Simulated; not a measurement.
# singlet BPH4: levels of theory compared

Aim: a comparison of 6 runs (BLYP/STO-3G, CAM-B3LYP/STO-3G, SVWN5/STO-3G, r2SCAN0/STO-3G, wB97X/STO-3G, CCSDT/STO-3G) of singlet BPH4. 

Program for the calculation: unnamed code.

## (1) The structure to begin with

BPH4 has 6 atoms, charge 0, and is taken as a singlet. As SMILES of the parent species, `[BH2-]P`. The coordinates come from a GFN2-xTB relaxation. That shape belongs to the parent species and isn't relaxed for this state.

Bond lengths: B1–P2 1.844 Å, B1–H3 1.195 Å, B1–H4 1.190 Å, P2–H5 1.440 Å, P2–H6 1.441 Å. Angles: B1–P2–H5 104.9°, B1–P2–H6 105.2°, P2–B1–H3 122.3°, P2–B1–H4 117.6°, H5–P2–H6 84.4°, H3–B1–H4 120.1°.

## (2) The energy at BLYP/STO-3G (run 1)

run.yaml

```yaml
crystal:
  periodic: [false, false, false]
  atoms:
    - {symbol: B, position_ang: [0.058330, -0.904490, -0.063420]}
    - {symbol: P, position_ang: [0.594500, 0.859390, -0.069700]}
    - {symbol: H, position_ang: [-1.074820, -1.226640, 0.137320]}
    - {symbol: H, position_ang: [0.887520, -1.733390, -0.266300]}
    - {symbol: H, position_ang: [-0.421990, 1.553630, -0.816460]}
    - {symbol: H, position_ang: [-0.043540, 1.451500, 1.078550]}
basis:
  gaussian: {orbitals: STO-3G}
hamiltonian: {xc: {name: BLYP}}
accuracy: high
```

Launch:

```sh
dft run run.yaml --threads 1 --pin off --max-ram 2610MiB --events-out events.jsonl --progress --plain --runs-dir runs
```

Log:

```text
Warning: RAYON_NUM_THREADS=1 ignored (pool sized by the plan → 1); use --threads N
Functional definition: BLYP
  name "BLYP"
  parameter beta = 0.0042
  parameter a = 0.04918
  parameter b = 0.132
  parameter c = 0.2533
  parameter d = 0.349
  exchange = b88_x(beta = beta)
  correlation = lyp_c(a = a, b = b, c = c, d = d)
313 factors; integrals over basis functions are off by at most 1.3e-8 eV
mean field evaluation 1: about -9912.8105 eV, gradient 1.1e1 eV
mean field evaluation 2: about -9912.8354 eV, gradient 9.4e0 eV
mean field evaluation 4: about -9913.1884 eV, gradient 1.3e-1 eV
mean field evaluation 8: about -9913.1254 eV, gradient 2.1e-4 eV
mean field evaluation 16: about -9913.1254 eV, gradient 1.1e-8 eV
mean field -9913.12535515 eV, -364.3006374439 hartree, gradient 1.1e-8 eV, S^2 0.000000; 0 other end points of the search recorded, 0 dependent functions left out
reference -9913.12539163 eV, -364.3006387847 hartree; 12, 12 occupied and 6, 6 virtual orbitals, 313 factors
Total energy: -9913.12539163 eV, -364.3006387847 hartree
```

Run time: 1.1 s. Hardware: 1 thread of Intel Xeon Platinum 8259CL at 2.50GHz (Skylake/Cascade Lake), shared host; peak memory 0.11 GiB.

## (3) The energy at CAM-B3LYP/STO-3G (run 2)

molecule.yaml

```yaml
crystal:
  periodic: [false, false, false]
  atoms:
    - {symbol: B, position_ang: [0.058330, -0.904490, -0.063420]}
    - {symbol: P, position_ang: [0.594500, 0.859390, -0.069700]}
    - {symbol: H, position_ang: [-1.074820, -1.226640, 0.137320]}
    - {symbol: H, position_ang: [0.887520, -1.733390, -0.266300]}
    - {symbol: H, position_ang: [-0.421990, 1.553630, -0.816460]}
    - {symbol: H, position_ang: [-0.043540, 1.451500, 1.078550]}
basis:
  gaussian: {orbitals: STO-3G}
hamiltonian: {xc: {name: CAM-B3LYP}}
accuracy: high
```

Launch:

```sh
dft run molecule.yaml --threads 1 --pin off --max-ram 2610MiB --events-out events.jsonl --progress --plain --runs-dir runs
```

Log:

```text
Warning: RAYON_NUM_THREADS=1 ignored (pool sized by the plan → 1); use --threads N
Functional definition: CAM-B3LYP
  name "CAM-B3LYP"
  parameter alpha = 0.19
  parameter beta = 0.46
  parameter omega = 0.33/bohr
  parameter ac = 0.81
  exchange = (1 - alpha - beta)*b88_x + beta*b88_x_sr(omega) + alpha*exact_x + beta*exact_x_lr(omega)
  correlation = (1 - ac)*vwn5_c + ac*lyp_c
313 factors; integrals over basis functions are off by at most 1.3e-8 eV
158 factors; integrals over basis functions are off by at most 1.3e-9 eV
mean field evaluation 1: about -9913.3928 eV, gradient 9.0e0 eV
mean field evaluation 2: about -9913.6973 eV, gradient 3.3e0 eV
mean field evaluation 4: about -9913.7378 eV, gradient 3.5e-2 eV
mean field evaluation 8: about -9913.6899 eV, gradient 1.3e-3 eV
mean field evaluation 16: about -9913.6899 eV, gradient 9.7e-8 eV
mean field -9913.68987639 eV, -364.3213832170 hartree, gradient 9.7e-8 eV, S^2 0.000000; 0 other end points of the search recorded, 0 dependent functions left out
reference -9913.68988941 eV, -364.3213836956 hartree; 12, 12 occupied and 6, 6 virtual orbitals, 313 factors
Total energy: -9913.68988941 eV, -364.3213836956 hartree
```

It took 1.4 s on 1 thread of Intel Xeon Platinum 8259CL at 2.50GHz (Skylake/Cascade Lake), shared host; peak memory 0.11 GiB.

Run 3 isn't shown in full; the table further down has it.

## (4) A single-point energy at r2SCAN0/STO-3G (run 4)

input.yaml

```yaml
crystal:
  periodic: [false, false, false]
  atoms:
    - symbol: B
      position_ang: [0.058330, -0.904490, -0.063420]
    - symbol: P
      position_ang: [0.594500, 0.859390, -0.069700]
    - symbol: H
      position_ang: [-1.074820, -1.226640, 0.137320]
    - symbol: H
      position_ang: [0.887520, -1.733390, -0.266300]
    - symbol: H
      position_ang: [-0.421990, 1.553630, -0.816460]
    - symbol: H
      position_ang: [-0.043540, 1.451500, 1.078550]
basis:
  gaussian:
    orbitals: STO-3G
hamiltonian:
  xc: {name: r2SCAN0}
accuracy: high
```

Launch:

```sh
dft run input.yaml --threads 1 --pin off --max-ram 2610MiB --events-out events.jsonl --progress --plain --runs-dir runs
```

Log:

```text
Warning: RAYON_NUM_THREADS=1 ignored (pool sized by the plan → 1); use --threads N
Functional definition: r2SCAN0
  name "r2SCAN0"
  parameter a = 0.25
  parameter k0 = 0.174
  parameter k1 = 0.065
  parameter a1 = 4.9479
  exchange = (1 - a)*r2scan_x(k0 = k0, k1 = k1, a1 = a1) + a*exact_x
  correlation = r2scan_c
313 factors; integrals over basis functions are off by at most 1.3e-8 eV
mean field evaluation 1: about -9913.7105 eV, gradient 7.9e0 eV
mean field evaluation 2: about -9913.8938 eV, gradient 3.8e0 eV
mean field evaluation 4: about -9913.9492 eV, gradient 5.9e-2 eV
mean field evaluation 8: about -9913.9051 eV, gradient 5.2e-4 eV
mean field evaluation 16: about -9913.9051 eV, gradient 3.9e-8 eV
mean field -9913.90510690 eV, -364.3292927922 hartree, gradient 3.9e-8 eV, S^2 0.000000; 0 other end points of the search recorded, 0 dependent functions left out
reference -9913.90510721 eV, -364.3292928039 hartree; 12, 12 occupied and 6, 6 virtual orbitals, 313 factors
Total energy: -9913.90510721 eV, -364.3292928039 hartree
```

Run time: 2.2 s. Hardware: 1 thread of Intel Xeon Platinum 8259CL at 2.50GHz (Skylake/Cascade Lake), shared host; peak memory 0.15 GiB.

Run 5 isn't shown in full; the table further down has it.

## (5) A single-point energy at CCSDT/STO-3G (run 6)

job.yaml

```yaml
crystal:
  periodic: [false, false, false]
  atoms:
    - {symbol: B, position_ang: [0.058330, -0.904490, -0.063420]}
    - {symbol: P, position_ang: [0.594500, 0.859390, -0.069700]}
    - {symbol: H, position_ang: [-1.074820, -1.226640, 0.137320]}
    - {symbol: H, position_ang: [0.887520, -1.733390, -0.266300]}
    - {symbol: H, position_ang: [-0.421990, 1.553630, -0.816460]}
    - {symbol: H, position_ang: [-0.043540, 1.451500, 1.078550]}
basis:
  gaussian: {orbitals: STO-3G}
correlation: {method: ccsdt, frozen_orbitals: {B: 1, H: 0, P: 5}}
accuracy: high
scf: {omitted_lower_state_checks: [cluster_reference, increment]}
```

Launch:

```sh
dft run job.yaml --threads 1 --pin off --max-ram 2610MiB --events-out events.jsonl --progress --plain --runs-dir runs
```

Log:

```text
Warning: RAYON_NUM_THREADS=1 ignored (pool sized by the plan → 1); use --threads N
[... 11 lines left out ...]
6 core orbitals not correlated: weight in the atoms' cores, before any rotation towards them, 1.000 or more for the frozen orbitals, at most 0.000 for the correlated occupied ones
[... 25 lines left out ...]
Total energy: -9895.65928648 eV, -363.6587712595 hartree
Checks for a lower state left out: cluster_reference, increment
```

It took 0.34 s on 1 thread of Intel Xeon Platinum 8259CL at 2.50GHz (Skylake/Cascade Lake), shared host.

## (6) Overview of the runs

```tsv
run	level	frozen core orbitals	energy (Eh)	wall time
1	BLYP/STO-3G	–	-364.300639	1.1 s
2	CAM-B3LYP/STO-3G	–	-364.321384	1.4 s
3	SVWN5/STO-3G	–	-362.733268	0.72 s
4	r2SCAN0/STO-3G	–	-364.329293	2.2 s
5	wB97X/STO-3G	–	-364.356905	6 s
6	CCSDT/STO-3G	6	-363.658771	0.34 s
```

## (7) What came out

| quantity | value |
| --- | --- |
| run 6: total energy | -363.65877 Eh |
| run 6: correlation energy (6 core orbitals frozen) | -103.0 mEh |
| run 6: T1 diagnostic | 0.008 |

**Reading.** Totals of different functionals can't be ranked against each other. In runs 1, 2, 3, 4, 5, 6 the basis is minimal, so the values are rough. All runs together took 12 s, the longest 6 s.
